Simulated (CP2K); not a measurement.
# C2HClF2 (SMILES F/C=C(\F)Cl) at GFN2-xTB, part 2 of 2

CP2K 2026.2.

### Step 3. The distorted shape

The input, molecule.inp:

```
&FORCE_EVAL
   METHOD QUICKSTEP
   &DFT
      CHARGE 0
      MULTIPLICITY 1
      &QS
         METHOD XTB
         EPS_DEFAULT 1.0E-10
         &XTB
            GFN_TYPE TBLITE
            &TBLITE
               METHOD GFN2
            &END
            CHECK_ATOMIC_CHARGES F
         &END
      &END
      &POISSON
         PERIODIC NONE
         POISSON_SOLVER ANALYTIC
      &END
      &SCF
         SCF_GUESS ATOMIC
         EPS_SCF 1.0E-06
         MAX_SCF 150
         ADDED_MOS 4
         &DIAGONALIZATION
            ALGORITHM STANDARD
         &END
         &MIXING
            METHOD DIRECT_P_MIXING
            ALPHA 0.4
         &END
         &SMEAR ON
            METHOD FERMI_DIRAC
            ELECTRONIC_TEMPERATURE [K] 300
         &END
      &END
      &PRINT
         &MOMENTS
            PERIODIC F
            REFERENCE COM
            MAX_MOMENT 1
         &END
         &MO ON
            ENERGIES T
            OCCUPATION_NUMBERS T
            NDIGITS 6
            &EACH
               QS_SCF 0
            &END
            ADD_LAST NUMERIC
         &END
         &HIRSHFELD OFF
         &END
      &END
   &END
   &SUBSYS
      &CELL
         ABC [angstrom] 12.7 14.8 15.3
         PERIODIC NONE
      &END
      &COORD
         F      0.215869    -1.465060     1.711018
         C     -0.051300     0.001600     0.711600
         C      0.060900    -0.043500    -0.606500
         F      0.370700    -1.149700    -1.255800
         Cl    -0.180800     1.313400    -1.603300
         H     -0.304100     0.899300     1.256000
      &END
      &TOPOLOGY
         &CENTER_COORDINATES
         &END
      &END
   &END
   &PRINT
      &FORCES ON
      &END
   &END
&END
&GLOBAL
   PROJECT molecule
   RUN_TYPE ENERGY_FORCE
   PRINT_LEVEL MEDIUM
&END
```

Command:

```console
$ OMP_NUM_THREADS=1 cp2k.psmp -i molecule.inp -o molecule.out
```

Output:

```text
CP2K| version string:                                       CP2K version 2026.2
 CP2K| Input file name                                              molecule.inp

 GLOBAL| Basis set file name                                           BASIS_SET
 GLOBAL| Potential file name                                           POTENTIAL
 GLOBAL| Coordinate file name                                      __STD_INPUT__
 GLOBAL| Method name                                                        CP2K
 GLOBAL| Project name                                                   molecule
 GLOBAL| Run type                                                   ENERGY_FORCE
 GLOBAL| FFT library                                                       FFTW3
 GLOBAL| Diagonalization library                                       ScaLAPACK
 GLOBAL| Global print level                                               MEDIUM
 GLOBAL| Total number of message passing processes                             1
 GLOBAL| Number of threads for this process                                    1
 GLOBAL| CPU model name                                                  UNKNOWN

 CELL| Volume [angstrom^3]:                                          2875.788000
 CELL| Vector a [angstrom]:      12.700     0.000     0.000   |a| =    12.700000
 CELL| Vector b [angstrom]:       0.000    14.800     0.000   |b| =    14.800000
 CELL| Vector c [angstrom]:       0.000     0.000    15.300   |c| =    15.300000
 CELL| Angle (b,c), alpha [degree]:                                    90.000000
 CELL| Angle (a,c), beta  [degree]:                                    90.000000
 CELL| Angle (a,b), gamma [degree]:                                    90.000000
 CELL| Numerically orthorhombic:                                             YES
 CELL| Periodicity                                                          NONE

 GENERATE|  Preliminary Number of Bonds generated:                             0
 GENERATE|  Achieved consistency in connectivity generation.

                  #####   #####        #     #   #     #       #
                 #     # #     #      #    ##### #     #   # #####  ####
                 #     # #           #       #   ###   #       #   #    #
                 #     #  #####     #        #   #  #  #   #   #   ######
                 #   # #       #   #         #   #   # #   #   #   #
                 #    #  #     #  #          #   #  #  # # #   #    #   #
                  #### #  #####  #           #   ###   ##  #   #     ###

                                   GFN2-xTB
                                 Version 0.0

 xTB| Parameter file                                             xTB1_parameters
 xTB| Basis expansion STO-NG                                                   6
 xTB| Basis expansion STO-NG for Hydrogen                                      4
 xTB| Repulsive pair potential accuracy                               0.1000E-09
 xTB| Repulsive enhancement factor                                      0.000000
 xTB| Halogen interaction potential                                            T
 xTB| Halogen interaction potential cutoff radius                         20.000
 xTB| Nonbonded interactions                                                   F
 xTB| vdW potential type:                                              DFTD3(BJ)
 xTB| D3 Dispersion: Parameter                                         dftd3.dat
 xTB| Huckel constants ks kp kd                        1.850     2.250     2.000
 xTB| Huckel constants ksp k2sh                                  2.080     2.850
 xTB| Mataga-Nishimoto exponent                                            2.000
 xTB| Repulsion potential exponent                                         1.500
 xTB| Coordination number scaling kcn(s) kcn(p) kc     0.006    -0.003    -0.005
 xTB| Electronegativity scaling                                           -0.007
 xTB| Halogen potential scaling kxr kx2                          1.300     0.440
 xTB| SCC mixer:                                                       AUTO
 xTB| tblite accuracy:                                                 1.000E+00
 xTB| tblite SCC mixer damping:                                            0.400
 xTB| tblite SCC mixer iterations:                                           250
 xTB| tblite SCC mixer memory:                                               250
 xTB| tblite SCC mixer solver:                                         GVD
 xTB| tblite SCC mixer omega0:                                         1.000E-02
 xTB| tblite SCC mixer min weight:                                     1.000E+00
 xTB| tblite SCC mixer max weight:                                     1.000E+05
 xTB| tblite SCC mixer weight factor:                                  1.000E-02

 ATOMIC KIND INFORMATION

  1. Atomic kind: F                                     Number of atoms:       2

     Orbital Basis Set                                                 F _STO-4G

       Number of orbital shell sets:                                           2
       Number of orbital shells:                                               2
       Number of primitive Cartesian functions:                                8
       Number of Cartesian basis functions:                                    4
       Number of spherical basis functions:                                    4
       Norm type:                                                              3

     AE Potential information for                                       Fluorine
       Gaussian exponent of the core charge distribution:               3.858025
       Electronic configuration (s p d ...):                       2   5   0   0

[... 117 lines left out ...]
  Step     Update method      Time    Convergence         Total energy    Change
[... 26 lines left out ...]
  *** SCF run converged in    24 steps ***

  Core Hamiltonian energy:                                    -18.81548078185932
  Repulsive potential energy:                                   0.08938049996370
  Electrostatic energy:                                         0.03100001705533
  Self-consistent dispersion energy:                           -0.00288342123256
  Non-self consistent dispersion energy:                        0.00000022423521
  Correction for halogen bonding:                               0.00000000000000
  Electronic entropic energy:                                  -0.00000000000000
  Fermi energy:                                                -0.36241271909242

  Total energy:                                               -18.69798346183766
  Total energy (extrapolated to T->0):                        -18.69798346183766

 MULLIKEN POPULATION ANALYSIS

  # Atom   Element   Kind        Atomic population                    Net charge
       1     F          1                 7.256460                     -0.256460
       4     F          1                 7.132098                     -0.132098
       2     C          2                 3.957564                      0.042436
       3     C          2                 3.741589                      0.258411
       5     Cl         3                 7.044497                     -0.044497
       6     H          4                 0.867793                      0.132207
 # Total charge                          30.000000                      0.000000

 TB_DIPOLE| Dipole type                                             non-periodic
 TB_DIPOLE| Ref. Point [Bohr]      12.02400454      14.07528608      13.47835435
 TB_DIPOLE| Moment [a.u.]          -0.23230242       1.09014486      -0.30623597
 TB_DIPOLE| Moment [Debye]         -0.59045379       2.77087159      -0.77837411
 TB_DIPOLE| Derivative [a.u.]       0.00000000       0.00000000       0.00000000

 MO| EIGENVALUES AND OCCUPATION NUMBERS
 MO|
 MO|  Index      Eigenvalue [a.u.]        Eigenvalue [eV]             Occupation
 MO|      1              -1.111061             -30.233514               2.000000
 MO|      2              -0.884096             -24.057487               2.000000
 MO|      3              -0.773319             -21.043088               2.000000
[... 22 lines of this table left out ...]
 MO|     26               0.516652              14.058808               0.000000
 MO| Sum:                                                              30.000000
 MO| E(Fermi):           -0.362413 a.u.         -9.861752 eV
 MO| Band gap:            0.126226 a.u.          3.434798 eV

 ENERGY| Total FORCE_EVAL ( QS ) energy [hartree]            -18.697983461837659

 FORCES| Atomic forces [hartree/bohr]
 FORCES|   Atom     x               y               z               |f|
 FORCES|      1 -1.36001523E-02  7.49643779E-02 -5.17918576E-02   9.21250162E-02
 FORCES|      2  8.02534566E-03 -4.41714391E-02  3.02894163E-02   5.41569104E-02
 FORCES|      3  2.94945997E-03 -1.90260788E-02  1.97052475E-02   2.75497326E-02
 FORCES|      4  4.82765713E-04 -3.67801424E-04 -5.14844793E-03   5.18409652E-03
 FORCES|      5 -5.79146963E-04  2.60859001E-03 -4.26474212E-04   2.70592559E-03
 FORCES|      6  2.72172794E-03 -1.40076486E-02  7.37211585E-03   1.60614481E-02
 FORCES| Sum     5.98479599E-17 -1.38777878E-17 -3.55618313E-17
 FORCES| Total atomic force                                       7.09860208E-17

 MEMORY| Estimated peak process memory [MiB]                                 140

 -------------------------------------------------------------------------------
 ----                             MULTIGRID INFO                            ----
 -------------------------------------------------------------------------------
 total grid count     :           930              cutoff [a.u.]            1.00

 -------------------------------------------------------------------------------
 -                                                                             -
 -                                T I M I N G                                  -
 -                                                                             -
 -------------------------------------------------------------------------------
 SUBROUTINE                       CALLS  ASD         SELF TIME        TOTAL TIME
                                MAXIMUM       AVERAGE  MAXIMUM  AVERAGE  MAXIMUM
 CP2K                                 1  1.0    0.004    0.004    0.073    0.073
 qs_forces                            1  2.0    0.000    0.000    0.062    0.062
 qs_energies                          1  3.0    0.000    0.000    0.059    0.059
 scf_env_do_scf                       1  4.0    0.000    0.000    0.054    0.054
 scf_env_do_scf_inner_loop           24  5.0    0.006    0.006    0.054    0.054
 qs_scf_new_mos                      24  6.0    0.000    0.000    0.037    0.037
 cp_dbcsr_plus_fm_fm_t               26  7.9    0.000    0.000    0.022    0.022
 calculate_dm_sparse                 25  7.0    0.000    0.000    0.021    0.021
 dbcsr_multiply_generic              26  8.9    0.001    0.001    0.016    0.016
 make_m2s                            52  9.9    0.001    0.001    0.008    0.008
 rebuild_ks_matrix                   25  6.9    0.000    0.000    0.008    0.008
 build_tblite_ks_matrix              25  7.9    0.007    0.007    0.008    0.008
 copy_dbcsr_to_fm                    49  7.4    0.000    0.000    0.007    0.007
 qs_ks_update_qs_env                 24  6.0    0.000    0.000    0.007    0.007
 qs_diis_b_step                      23  7.0    0.000    0.000    0.006    0.006
 -------------------------------------------------------------------------------

 -------------------------------------------------------------------------------
```

Wall time 0.46 s (1 thread of Arm Neoverse N1, shared host); peak memory 0.14 GiB.

### Step 4. Results

This closing draws on all 2 parts.

Level: GFN2-xTB.

| quantity | value |
| --- | --- |
| first shape: total energy | -18.76155 Eh |
| first shape: dipole moment (from atomic charges alone) | 1.70 D |
| first shape: HOMO energy | -11.82 eV |
| first shape: LUMO energy | -7.18 eV |
| first shape: HOMO–LUMO gap | 4.65 eV |
| first shape: largest force on an atom | 0.524 eV/Å |
| distorted shape: total energy | -18.69798 Eh |
| distorted shape: dipole moment (from atomic charges alone) | 2.94 D |
| distorted shape: HOMO energy | -12.40 eV |
| distorted shape: LUMO energy | -8.97 eV |
| distorted shape: HOMO–LUMO gap | 3.43 eV |
| distorted shape: largest force on an atom | 4.737 eV/Å |
| energy change with the F1–C2 bond stretched from 1.329 to 1.795 Å | 1.730 eV |

What this shows: With the F1–C2 bond stretched from 1.329 to 1.795 Å the energy rises by 1.73 eV (40 kcal/mol). The first shape isn't relaxed at this level, so the change isn't measured from a minimum. The largest force (first shape) is 0.52 eV/Å: the shape isn't a stationary point for this species at this level. The dipole (first shape) comes from point charges on the atoms alone, without atomic dipoles, so it is partial. The dipole (distorted shape) comes from point charges on the atoms alone, without atomic dipoles, so it is partial.
